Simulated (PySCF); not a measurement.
# doublet CH3NS+ at 4 levels

We compute a comparison of 4 runs (U-revPBE/aug-cc-pVDZ, UB3LYP/aug-cc-pVDZ, UM06-L/aug-cc-pVDZ, USCS-MP2/aug-cc-pVDZ) of doublet CH3NS+. Input form: a Python script.

The results are computed with PySCF 2.14.0.

1 further run of the same task is left out (set aside as unsound or not needed).

**1. The molecule**

CH3NS+: 6 atoms, total charge +1, spin state doublet. SMILES of the parent species: `NC=S`. Geometry: relaxed at PBE0-D4/def2-TZVP. That shape belongs to the parent species and isn't relaxed for this state.

Bond lengths: N1–C2 1.334 Å, C2–S3 1.630 Å, N1–H4 1.007 Å, N1–H5 1.005 Å, C2–H6 1.092 Å. Angles: N1–C2–S3 126.0°, N1–C2–H6 112.7°, S3–C2–H6 121.3°, C2–N1–H4 119.2°, C2–N1–H5 121.6°, H4–N1–H5 119.2°.

**2. The energy at U-revPBE/aug-cc-pVDZ (run 1)**

calc.py

```python
from pyscf import gto, dft

molecule = gto.Mole()
molecule.atom = '''
N       -0.636300      -0.048520      -0.353380
C        0.513110       0.141070       0.297200
S        1.569440      -1.020450       0.735440
H       -0.905950      -0.983900      -0.612500
H       -1.239950       0.718840      -0.591650
H        0.699650       1.192950       0.524900
'''
molecule.verbose = 4
molecule.basis = 'aug-cc-pvdz'
molecule.max_memory = 1860
molecule.spin = 1
molecule.charge = 1
molecule.build()

ks = dft.UKS(molecule)
ks.xc = 'revpbe'
ks.conv_tol = 1e-10
ks.grids.level = 5
ks.kernel()
if not ks.converged:
    ks = ks.newton().run(ks.mo_coeff, ks.mo_occ)

e_tot = ks.e_tot
print('Final energy', e_tot)
```

Run with:

```bash
$ OMP_NUM_THREADS=1 python calc.py
```

What it wrote:

```text
PySCF version 2.14.0

[... 57 lines left out ...]
WARN: HOMO -0.264544998272039 >= LUMO -0.26454499827204
[... 50 lines left out ...]
converged SCF energy = -492.460038025001  <S^2> = 0.75495834  2S+1 = 2.0049522
Final energy -492.46003802500087
```

Wall time 43 s (1 thread of Arm Neoverse N1, shared host); peak memory 0.52 GiB.

**3. The energy at UB3LYP/aug-cc-pVDZ (run 2)**

run.py

```python
from pyscf import gto, dft

mol = gto.Mole()
mol.atom = '''
N     -0.636300    -0.048520    -0.353380
C      0.513110     0.141070     0.297200
S      1.569440    -1.020450     0.735440
H     -0.905950    -0.983900    -0.612500
H     -1.239950     0.718840    -0.591650
H      0.699650     1.192950     0.524900
'''
mol.basis = 'aug-cc-pvdz'
mol.max_memory = 1860
mol.verbose = 3
mol.charge = 1
mol.spin = 1
mol.build()

calc0 = dft.UKS(mol, xc='b3lyp')
calc0.grids.level = 5
calc0.conv_tol = 1e-10
calc0.kernel()
if not calc0.converged:
    calc0 = calc0.newton().run(calc0.mo_coeff, calc0.mo_occ)

e_tot = calc0.e_tot
print('Final energy', e_tot)
```

Run with:

```bash
$ OMP_NUM_THREADS=1 python run.py
```

What it wrote:

```text
converged SCF energy = -492.569400457609  <S^2> = 0.75500142  2S+1 = 2.0049952
Final energy -492.56940045760945
```

It took 50 s on 1 thread of Arm Neoverse N1, shared host; peak memory 0.52 GiB.

**4. The energy at UM06-L/aug-cc-pVDZ (run 3)**

job.py

```python
from pyscf import gto, dft

mol = gto.M(
    atom='''
N     -1.202433    -0.091690    -0.667791
C      0.969637     0.266584     0.561627
S      2.965812    -1.928371     1.389780
H     -1.711997    -1.859302    -1.157457
H     -2.343166     1.358411    -1.118056
H      1.322147     2.254349     0.991917
''',
    charge=1,
    basis='aug-cc-pvdz',
    verbose=3,
    unit='bohr',
    spin=1,
    max_memory=1860,
)

mf = dft.UKS(mol)
mf.xc = 'm06-l'
mf.grids.level = 5
mf.conv_tol = 1e-10
mf.kernel()
if not mf.converged:
    mf = mf.newton().run(mf.mo_coeff, mf.mo_occ)

e_tot = mf.e_tot
print(f'total energy: {e_tot:.8f} hartree')
```

Run with:

```bash
$ OMP_NUM_THREADS=1 python job.py
```

What it wrote:

```text
WARN: HOMO -0.276515936228126 >= LUMO -0.276515936228127

converged SCF energy = -492.5359391716  <S^2> = 0.75806583  2S+1 = 2.0080496
total energy: -492.53593917 hartree
```

Wall time 1.7 min (1 thread of Arm Neoverse N1, shared host); peak memory 0.57 GiB.

**5. The energy at USCS-MP2/aug-cc-pVDZ (run 4)**

input.py

```python
from pyscf import gto, mp

system = gto.M(
    atom=[
    ('N', (-0.636300, -0.048520, -0.353380)),
    ('C', (0.513110, 0.141070, 0.297200)),
    ('S', (1.569440, -1.020450, 0.735440)),
    ('H', (-0.905950, -0.983900, -0.612500)),
    ('H', (-1.239950, 0.718840, -0.591650)),
    ('H', (0.699650, 1.192950, 0.524900)),
],
    verbose=4,
    charge=1,
    basis='aug-cc-pvdz',
    spin=1,
    max_memory=1860,
)

myscf = system.UHF()
myscf.conv_tol = 1e-10
myscf.kernel()
if not myscf.converged:
    myscf = myscf.newton().run(myscf.mo_coeff, myscf.mo_occ)

pt = mp.MP2(myscf, frozen=7).run()
etot = myscf.e_tot + 1.2 * pt.e_corr_os + pt.e_corr_ss / 3
print('E(%s) = %.9f' % ('SCS-MP2', etot))
```

Run with:

```bash
$ OMP_NUM_THREADS=1 python input.py
```

What it wrote:

```text
PySCF version 2.14.0

[... 114 lines left out ...]
converged SCF energy = -491.332694740502  <S^2> = 0.76654745  2S+1 = 2.0164796
[... 1 line left out ...]
******** <class 'pyscf.mp.ump2.UMP2'> ********
nocc = (np.int64(9), np.int64(8)), nmo = (93, 93)
frozen orbitals 7
E(UMP2) = -491.746127189089  E_corr = -0.413432448586934
E(SCS-UMP2) = -491.738749167168  E_corr = -0.406054426666594
E_corr(same-spin) = -0.103920590351222
E_corr(oppo-spin) = -0.309511858235711
E(SCS-MP2) = -491.738749167
```

Run time: 6.6 s. Hardware: 1 thread of Arm Neoverse N1, shared host; peak memory 0.25 GiB.

**6. All runs side by side**

| run | level | integration grid | frozen core orbitals | energy (Eh) | HOMO energy (eV) | LUMO energy (eV) | ⟨S²⟩ | wall time |
| --- | --- | --- | --- | --- | --- | --- | --- | --- |
| 1 | U-revPBE/aug-cc-pVDZ | 5 | – | -492.460038 | -12.90 | -12.03 | 0.755 | 43 s |
| 2 | UB3LYP/aug-cc-pVDZ | 5 | – | -492.569400 | -13.88 | -11.33 | 0.755 | 50 s |
| 3 | UM06-L/aug-cc-pVDZ | 5 | – | -492.535939 | -13.14 | -11.98 | 0.758 | 1.7 min |
| 4 | USCS-MP2/aug-cc-pVDZ | – | 7 | -491.738749 | -16.65 | -6.20 | 0.767 | 6.6 s |

**7. Results**

| quantity | value |
| --- | --- |
| run 4: total energy | -491.73875 Eh |
| run 4: HOMO energy (Hartree–Fock orbitals) (highest over α and β) | -16.65 eV |
| run 4: LUMO energy (Hartree–Fock orbitals) (lowest over α and β) | -6.20 eV |
| run 4: correlation energy (7 core orbitals frozen) | -406.1 mEh |
| run 4: ⟨S²⟩ of the reference determinant | 0.767 |

In words: Totals of different functionals can't be ranked against each other. All runs together took 3.3 min, the longest 1.7 min.
